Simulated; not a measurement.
Species: C$_{2}$H$_{3}$O$_{2}$, charge 0, doublet. C2H3O2 (SMILES O=[C]OC, doublet).
B3LYP-D3(BJ)/def2-TZVP minimum from the program:
```
C
H 1 1.0848
H 1 1.0882 2 111.16
H 1 1.0882 2 111.16 3 123.21
O 1 1.4639 2 105.29 3 -118.39
C 5 1.3112 1 116.07 2 -180.00
O 6 1.1861 5 131.06 1 0.00
```
Charge 0, spin multiplicity 2.

Atomisation energy term by term, kcal/mol (programs: the program). UHF or UKS for unpaired electrons; spin-orbit terms are left out. Correlated methods leave the cores frozen. Rows without X2C or -DK are non-relativistic. CBS(X,Y): correlation extrapolated as X^-3, Hartree-Fock from the larger set. A bracket is a step between two methods taken in the basis named. 'core' is core correlation in cc-pwCVTZ, 'X2C' scalar relativity in cc-pVTZ-DK, both at CCSD(T). Where a partner has so few electrons that a lower coupled-cluster level is exact, that level stands in.

```json
[
 {"term": "Hartree-Fock", "basis": "cc-pVQZ", "kcal/mol": "463.35"},
 {"term": "CCSD correlation", "basis": "CBS(cc-pVTZ,cc-pVQZ)", "kcal/mol": "198.07"},
 {"term": "(T)", "basis": "CBS(cc-pVTZ,cc-pVQZ)", "kcal/mol": "16.73"},
 {"term": "CCSDT(Q) - CCSD(T)", "basis": "cc-pVDZ", "kcal/mol": "1.18"},
 {"term": "core correlation", "basis": "cc-pwCVTZ", "kcal/mol": "2.58"},
 {"term": "scalar relativity", "basis": "X2C, cc-pVTZ-DK", "kcal/mol": "-0.72"},
 {"term": "minus zero-point energy", "basis": "B3LYP-D3(BJ)/def2-TZVP, harmonic", "kcal/mol": "-30.76"},
 {"term": "sum: D0", "basis": "", "kcal/mol": "650.4"}
]
```
